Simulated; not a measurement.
Input file:

```yaml
crystal:
  periodic: [false, false, false]
  atoms:
    - { symbol: Al, position_ang: [-0.4783, -0.15834, -0.270488] }
    - { symbol: "N", position_ang: [-0.36387, -1.545794, 0.961946] }
    - { symbol: H, position_ang: [-1.752828, -0.812492, -0.807363] }
    - { symbol: C, position_ang: [0.672346, 1.393979, -0.57321] }
    - { symbol: H, position_ang: [-1.10642, -2.243441, 0.904919] }
    - { symbol: H, position_ang: [0.291998, -1.78292, 1.708762] }
    - { symbol: H, position_ang: [1.36554, 1.226827, -1.423171] }
    - { symbol: H, position_ang: [1.293179, 1.62442, 0.316055] }
    - { symbol: H, position_ang: [0.078056, 2.297761, -0.817449] }
magnetization:
  spin_polarized: true
basis:
  gaussian: { orbitals: def2-SVPD }
hamiltonian:
  xc: pbe
relax:
  f_tol: 0.03
  max_steps: 50
output:
  orbitals: {}
```

Command:

```bash
$ dft run input.yaml --threads 4 --pin off --max-ram 5120MiB --backend cpu --events-out ev --progress --plain --runs-dir out
```

Hardware: 4 threads of Arm Neoverse N1, with other jobs on the host.

Problem. Roughly how long does this run take, and how much memory?

Solution. 31 s, with a peak of 0.16 GiB, for 13 ionic steps.
